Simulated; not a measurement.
`O=CCC=O` → `O=CC=O` + `[CH2]` (triplet) at 400 K and 1 bar (formal loss of a carbene).

Gas-phase electronic energies from the program, PBE0-D4/def2-TZVP geometries. CCSD(T)/CBS adds triple-zeta CCSD(T) − MP2 to the extrapolated MP2 energy (def2 sets, frozen cores). This one scheme is used for every species. Triplets are unrestricted, without spin–orbit coupling. Each species was taken in one conformer, which may not be the lowest.

| species | CCSD(T)/CBS energy (Eh) | H − E (kJ/mol) | S (J/(mol·K)) |
| --- | --- | --- | --- |
| `O=CCC=O` | -266.87212 | 198.0 | 343.6 |
| `O=CC=O` | -227.60469 | 117.6 | 290.5 |
| `[CH2]` (triplet) | -39.09499 | 59.0 | 205.7 |

H − E and S are ideal-gas, rigid-rotor, harmonic terms from PBE0-D4/def2-TZVP, for one conformer and one mirror image of each species, with the whole ground term of open shells counted as degenerate. 1 Eh = 2625.50 kJ/mol, R = 8.31446 J/(mol·K).

**Question.** By hand: ΔE, ΔH, ΔS and ΔG.

**Answer.** ΔE = (-227.60469) + (-39.09499) − (-266.87212) = 0.17244 Eh = 452.7 kJ/mol. Δ(H − E) = 117.6 + 59.0 − 198.0 = -21.4, so ΔH = 431.3 kJ/mol. ΔS = 290.5 + 205.7 − 343.6 = 152.6 J/(mol·K). ΔG = 431.3 − 400 × (152.6)/1000 = 370.3 kJ/mol.

**Question.** By hand: the equilibrium constant, and the temperature at which ΔG would vanish if ΔH and ΔS stayed fixed.

**Answer.** log₁₀ K = −ΔG/(RT ln 10) = -48.4. ΔG = 0 at ΔH/ΔS = 2826 K, far beyond where these terms or the molecules hold.

The number of gas molecules changes by +1, which sets the sign of ΔS. A doubt of 5 kJ/mol in ΔE shifts log₁₀ K by 0.7 here. Other conformers and mirror images would add mixing entropy, several J/(mol·K) or more a flexible species. Modes under 60 cm⁻¹, often nearly free rotors, make the harmonic entropy too high. A triplet takes part, so the spin changes. These are equilibria of isolated gas molecules and say nothing of rates. Largest T1 diagnostic: 0.016 (customary marks: 0.02 for closed shells, 0.045 for open ones).

Wall-clock times of runs on species here (3 to 9 atoms): PBE0-D4/def2-TZVP relaxation (3 runs), 2.4 s to 2.1 min each; PBE0-D4/def2-TZVP vibrational analysis (3 runs), 1.9 s to 5.7 min each. They ran on 2 to 4 threads of AMD EPYC 7R13 or Intel Xeon 6975P-C (where recorded). Some hosts were shared, and the program was a development build.
